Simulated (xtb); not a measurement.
xtb input:

```bash
xtb mol.xyz --gfn 2 --sp --chrg 1 --uhf 1
```
mol.xyz:
```
4

N     -0.00000000     0.00000000     0.00000000
H     -0.01073378     1.02502493    -0.03038898
H      0.89333025    -0.50366246     0.00006664
H     -0.88259648    -0.52136248     0.03032234
```

Task: What final total energy does it print?

Result: -3.84078 Eh (GFN2-xTB).
